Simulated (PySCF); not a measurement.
# CH4O (methanol) at NEVPT2(2,2)/STO-3G

What is the energy change on altering one bond length of CH4O (methanol) at NEVPT2(2,2)/STO-3G? The job is set up through a Python script.

Program for the calculation: PySCF 2.14.0.

## (1) The structure to begin with

The species is CH4O (6 atoms), typed as a singlet with charge 0. SMILES: `CO`. The shape is that of a PBE0-D4/def2-TZVP optimisation.

Bond lengths: C1–O2 1.409 Å, C1–H3 1.090 Å, C1–H4 1.097 Å, C1–H5 1.097 Å, O2–H6 0.959 Å. Angles: C1–O2–H6 108.5°, O2–C1–H3 107.0°, O2–C1–H4 112.4°, O2–C1–H5 112.4°, H3–C1–H4 108.1°, H3–C1–H5 108.1°, H4–C1–H5 108.6°.

## (2) The energy at NEVPT2(2,2)/STO-3G

The input, run.py:

```python
import numpy
from pyscf import gto, scf, mp, mcscf, mrpt

molecule = gto.Mole()
molecule.atom = '''
C       -0.088400      -0.207400      -0.275700
O       -0.165000       0.316500       1.030100
H       -0.864700      -0.968400      -0.360900
H        0.878800      -0.683600      -0.479200
H       -0.272700       0.554400      -1.043400
H        0.512100       0.988500       1.129100
'''
molecule.verbose = 3
molecule.basis = 'sto-3g'
molecule.max_memory = 1860
molecule.build()

hf = scf.RHF(molecule)
hf.conv_tol = 1e-10
hf.kernel()
if not hf.converged:
    hf = hf.newton().run(hf.mo_coeff, hf.mo_occ)

pt = mp.MP2(scf.addons.convert_to_uhf(hf)).run()
noons, natorbs = mcscf.addons.make_natural_orbitals(pt)
print('natural occupations', numpy.round(noons[:40], 4))
cas = mcscf.CASSCF(hf, 2, 2)
cas.fix_spin_(ss=0.0)
cas.natorb = True
cas.kernel(natorbs)
e_pt2 = mrpt.NEVPT(cas).kernel()
e_tot = cas.e_tot + e_pt2
print(f'total energy: {e_tot:.8f} hartree')
```

The run is started by

```
$ OMP_NUM_THREADS=1 python run.py
```

The program printed:

```text
converged SCF energy = -113.546797110374
E(UMP2) = -113.633960890442  E_corr = -0.0871637800676227
E(SCS-UMP2) = -113.644604887134  E_corr = -0.0978077767601386
natural occupations [2.     2.     1.9981 1.9975 1.9917 1.9882 1.988  1.9873 1.9831 0.0178
 0.0142 0.0125 0.0115 0.0103]
CASSCF energy = -113.566436819989
CASCI E = -113.566436819989  E(CI) = -1.94434727230205  S^2 = 0.0000000
Sr    (-1)',   E = -0.00000000019478
Si    (+1)',   E = -0.00000000623146
Sijrs (0)  ,   E = -0.05286103213111
Sijr  (+1) ,   E = -0.00274459953891
Srsi  (-1) ,   E = -0.00161095991834
Srs   (-2) ,   E = -0.00029050070165
Sij   (+2) ,   E = -0.00141901829124
Sir   (0)' ,   E = -0.01345201680067
Nevpt2 Energy = -0.072378133808167
total energy: -113.63881495 hartree
```

Run time: 0.76 s. Hardware: 1 thread of Arm Neoverse V2, shared host; peak memory 0.12 GiB.

## (3) The distorted shape at the same level

The input, job.py:

```python
import numpy
from pyscf import gto, scf, mp, mcscf, mrpt

mol = gto.M(
    atom='''
C     -0.094675    -0.886949    -1.754815
O     -0.311805     0.598098     1.946607
H     -1.561670    -2.325030    -1.915819
H      1.733068    -1.786836    -2.139374
H     -0.442952     0.552645    -3.205558
H      0.967729     1.867994     2.133690
''',
    max_memory=1860,
    basis='sto-3g',
    verbose=4,
    unit='bohr',
)

mf = scf.RHF(mol)
mf.conv_tol = 1e-10
mf.kernel()
if not mf.converged:
    mf = mf.newton().run(mf.mo_coeff, mf.mo_occ)

pt = mp.MP2(scf.addons.convert_to_uhf(mf)).run()
noons, natorbs = mcscf.addons.make_natural_orbitals(pt)
print('natural occupations', numpy.round(noons[:40], 4))
cas = mcscf.CASSCF(mf, 2, 2)
cas.fix_spin_(ss=0.0)
cas.natorb = True
cas.kernel(natorbs)
e_pt2 = mrpt.NEVPT(cas).kernel()
etot = cas.e_tot + e_pt2
print(f'total energy: {etot:.8f} hartree')
```

The run is started by

```
$ OMP_NUM_THREADS=1 python job.py
```

The program printed:

```text
PySCF version 2.14.0

[INPUT] num. atoms = 6
[INPUT] num. electrons = 18
[INPUT] charge = 0
[INPUT] spin (= nelec alpha-beta = 2S) = 0
[INPUT] symmetry False subgroup None
[INPUT] Mole.unit = bohr
[INPUT] Symbol           X                Y                Z      unit          X                Y                Z       unit  Magmom
[INPUT]  1 C     -0.050099852444  -0.469353198048  -0.928608107381 AA   -0.094675000000  -0.886949000000  -1.754815000000 Bohr   0.0
[INPUT]  2 O     -0.165000100251   0.316499831497   1.030100063017 AA   -0.311805000000   0.598098000000   1.946607000000 Bohr   0.0
[INPUT]  3 H     -0.826400174977  -1.230352890705  -1.013807755048 AA   -1.561670000000  -2.325030000000  -1.915819000000 Bohr   0.0
[INPUT]  4 H      0.917100090575  -0.945552890851  -1.132107966435 AA    1.733068000000  -1.786836000000  -2.139374000000 Bohr   0.0
[INPUT]  5 H     -0.234400103931   0.292447139729  -1.696308241882 AA   -0.442952000000   0.552645000000  -3.205558000000 Bohr   0.0
[INPUT]  6 H      0.512100133146   0.988499854935   1.129100123168 AA    0.967729000000   1.867994000000   2.133690000000 Bohr   0.0

nuclear repulsion = 32.4682376624662
number of shells = 10
number of NR pGTOs = 42
number of NR cGTOs = 14
basis = sto-3g
ecp = {}

******** <class 'pyscf.scf.hf.RHF'> ********
method = RHF
initial guess = minao
damping factor = 0
level_shift factor = 0
DIIS = <class 'pyscf.scf.diis.CDIIS'>
diis_start_cycle = 1
diis_space = 8
diis_damp = 0
SCF conv_tol = 1e-10
SCF conv_tol_grad = None
SCF max_cycles = 50
direct_scf = True
direct_scf_tol = 1e-13
Set gradient conv threshold to 1e-05
Initial guess from minao.
init E= -112.896897160627
  HOMO = -0.349447275175389  LUMO = -0.0150160467288105  gap/eV = 9.10034
cycle= 1 E= -113.168149686334  delta_E= -0.271  |g|= 0.577  |ddm|=  2.5
  HOMO = -0.0183926036836559  LUMO = 0.246042188496452  gap/eV = 7.19564
cycle= 2 E= -113.277121604066  delta_E= -0.109  |g|= 0.481  |ddm|=  1.6
  HOMO = -0.255254398138792  LUMO = 0.21225014384163  gap/eV = 12.72145
cycle= 3 E= -113.360612821324  delta_E= -0.0835  |g|= 0.037  |ddm|= 0.611
  HOMO = -0.306651270273356  LUMO = 0.205682514741788  gap/eV = 13.94131
cycle= 4 E= -113.361159006057  delta_E= -0.000546  |g|= 0.0109  |ddm|= 0.0456
  HOMO = -0.304827086555957  LUMO = 0.207677685529  gap/eV = 13.94597
cycle= 5 E= -113.361209891955  delta_E= -5.09e-05  |g|= 0.00124  |ddm|= 0.0176
  HOMO = -0.304474271528509  LUMO = 0.207017948979006  gap/eV = 13.91841
cycle= 6 E= -113.36121106179  delta_E= -1.17e-06  |g|= 0.000322  |ddm|= 0.00307
  HOMO = -0.304756085900667  LUMO = 0.207201690728008  gap/eV = 13.93108
cycle= 7 E= -113.361211167381  delta_E= -1.06e-07  |g|= 0.000108  |ddm|= 0.00109
  HOMO = -0.304702870529856  LUMO = 0.207147394336879  gap/eV = 13.92816
cycle= 8 E= -113.361211177055  delta_E= -9.67e-09  |g|= 2.17e-05  |ddm|= 0.000316
  HOMO = -0.304706736753167  LUMO = 0.207157177604028  gap/eV = 13.92853
cycle= 9 E= -113.361211177463  delta_E= -4.08e-10  |g|= 2.61e-06  |ddm|= 6.71e-05
  HOMO = -0.304704232863319  LUMO = 0.207154477512509  gap/eV = 13.92838
cycle= 10 E= -113.361211177469  delta_E= -5.88e-12  |g|= 3.66e-07  |ddm|= 8.63e-06
  HOMO = -0.304704283555014  LUMO = 0.207154521081199  gap/eV = 13.92839
Extra cycle  E= -113.361211177469  delta_E= -8.53e-14  |g|= 1.57e-07  |ddm|= 6.76e-07
converged SCF energy = -113.361211177469

******** <class 'pyscf.mp.ump2.UMP2'> ********
nocc = (np.int64(9), np.int64(9)), nmo = (14, 14)
E(UMP2) = -113.500488599202  E_corr = -0.139277421733323
E(SCS-UMP2) = -113.518872305899  E_corr = -0.157661128430602
E_corr(same-spin) = -0.0109289742108287
E_corr(oppo-spin) = -0.128348447522494
natural occupations [2.     2.     1.9985 1.9971 1.9903 1.9861 1.986  1.9832 1.8816 0.1222
 0.018  0.0132 0.0131 0.0108]

******** <class 'pyscf.mcscf.mc1step.CASSCF'> ********
CAS (1e+1e, 2o), ncore = 8, nvir = 4
max_cycle_macro = 50
max_cycle_micro = 4
conv_tol = 1e-07
conv_tol_grad = None
orbital rotation max_stepsize = 0.02
orbital rotation threshold for CI restart = 0.01
augmented hessian ah_max_cycle = 30
augmented hessian ah_conv_tol = 1e-12
augmented hessian ah_linear dependence = 1e-14
augmented hessian ah_level shift = 1e-08
augmented hessian ah_start_tol = 2.5
augmented hessian ah_start_cycle = 3
augmented hessian ah_grad_trust_region = 3
kf_trust_region = 3
kf_interval = 4
ci_response_space = 4
ci_grad_trust_region = 3
with_dep4 0
natorb = True
canonicalization = True
sorting_mo_energy = False
ao2mo_level = 2
internal_rotation = False
******** <class 'pyscf.fci.addons.SpinPenaltyFCISolver'> ********
max. cycles = 50
conv_tol = 1e-08
davidson only = True
linear dependence = 1e-12
level shift = 0.001
max iter space = 12
nroots = 1
pspace_size = 400
spin = None
CASCI E = -113.466925399117  S^2 = 0.0000000
Set conv_tol_grad to 0.000316228
macro iter   1 ( 12 JK    4 micro), CASSCF E = -113.468445201164  dE = -1.51980205e-03  S^2 = 0.0000000
               |grad[o]|=0.0368  |grad[c]|=0.00236  |ddm|=0.0158  |maxRot[o]|=0.0493
macro iter   2 (  6 JK    2 micro), CASSCF E = -113.468446125552  dE = -9.24387919e-07  S^2 = 0.0000000
               |grad[o]|=0.00118  |grad[c]|=5.83e-06  |ddm|=0.000223  |maxRot[o]|=0.000702
macro iter   3 (  1 JK    1 micro), CASSCF E = -113.468446125552  dE =  0.00000000e+00  S^2 = 0.0000000
               |grad[o]|=1.33e-05  |grad[c]|=8.57e-07  |ddm|=4.58e-16  |maxRot[o]|=    0
1-step CASSCF converged in   3 macro ( 19 JK   7 micro) steps
CASSCF canonicalization
Natural occ [1.66520588 0.33479412]
Natural orbital (expansion on meta-Lowdin AOs) in CAS space
               #1        #2
0 C 1s          -0.00034   0.00186
0 C 2s          -0.26276  -0.28043
0 C 2px          0.00375   0.00341
0 C 2py         -0.26134  -0.26714
0 C 2pz         -0.58113  -0.59315
1 O 1s          -0.00088  -0.00151
1 O 2s           0.02273   0.09178
1 O 2px         -0.19654   0.15862
1 O 2py          0.12739  -0.15286
1 O 2pz          0.67916  -0.65802
2 H 1s           0.04636   0.04012
3 H 1s           0.05539   0.05028
4 H 1s           0.05536   0.05028
5 H 1s           0.00427  -0.03932
<CAS-nat-orb|mo-hf>  9      9        0.98822504
<CAS-nat-orb|mo-hf>  10     10      -0.99761108
CASSCF energy = -113.468446125552
CASCI E = -113.468446125552  E(CI) = -1.28691902978875  S^2 = 0.0000000

******** <class 'pyscf.mrpt.nevpt2.NEVPT'> ********
NEVPT2 (1e+1e, 2o), ncore = 8, nvir = 4
root = 0
Natural occ [1.66520588 0.33479412]
Natural orbital (expansion on meta-Lowdin AOs) in CAS space
               #1        #2
0 C 1s          -0.00034   0.00186
0 C 2s          -0.26276  -0.28043
0 C 2px          0.00375   0.00341
0 C 2py         -0.26134  -0.26714
0 C 2pz         -0.58113  -0.59315
1 O 1s          -0.00088  -0.00151
1 O 2s           0.02273   0.09178
1 O 2px         -0.19654   0.15862
1 O 2py          0.12739  -0.15286
1 O 2pz          0.67916  -0.65802
2 H 1s           0.04636   0.04012
3 H 1s           0.05539   0.05028
4 H 1s           0.05536   0.05028
5 H 1s           0.00427  -0.03932
<CAS-nat-orb|mo-hf>  9      9        0.98822504
<CAS-nat-orb|mo-hf>  10     10      -0.99761108
Sr    (-1)',   E = -0.00000000000737
Si    (+1)',   E = -0.00000000000769
Sijrs (0)  ,   E = -0.05165453532018
Sijr  (+1) ,   E = -0.00210899869363
Srsi  (-1) ,   E = -0.00143950850074
Srs   (-2) ,   E = -0.00007726723799
Sij   (+2) ,   E = -0.00075117256425
Sir   (0)' ,   E = -0.00884692010789
Nevpt2 Energy = -0.064878402439739
total energy: -113.53332453 hartree
```

Wall time 0.82 s (1 thread of Arm Neoverse V2, shared host); peak memory 0.12 GiB.

## (4) Results


| quantity | value |
| --- | --- |
| first shape: total energy | -113.63881 Eh |
| first shape: dipole moment (Hartree–Fock density) | 1.48 D |
| first shape: HOMO energy (Hartree–Fock orbitals) | -9.68 eV |
| first shape: LUMO energy (Hartree–Fock orbitals) | 16.04 eV |
| first shape: HOMO–LUMO gap (Hartree–Fock orbitals) | 25.72 eV |
| distorted shape: total energy | -113.53332 Eh |
| distorted shape: dipole moment (Hartree–Fock density) | 1.54 D |
| distorted shape: HOMO energy (Hartree–Fock orbitals) | -8.29 eV |
| distorted shape: LUMO energy (Hartree–Fock orbitals) | 5.64 eV |
| distorted shape: HOMO–LUMO gap (Hartree–Fock orbitals) | 13.93 eV |
| energy change with the C1–O2 bond stretched from 1.409 to 2.114 Å | 2.871 eV |

What this shows: With the C1–O2 bond stretched from 1.409 to 2.114 Å the energy rises by 2.87 eV (277 kJ/mol). The first shape isn't relaxed at this level, so the change isn't measured from a minimum. Mulliken charges (distorted shape) of the mean-field density run from -0.23 on O2 to +0.17 on H6; they depend strongly on the basis.
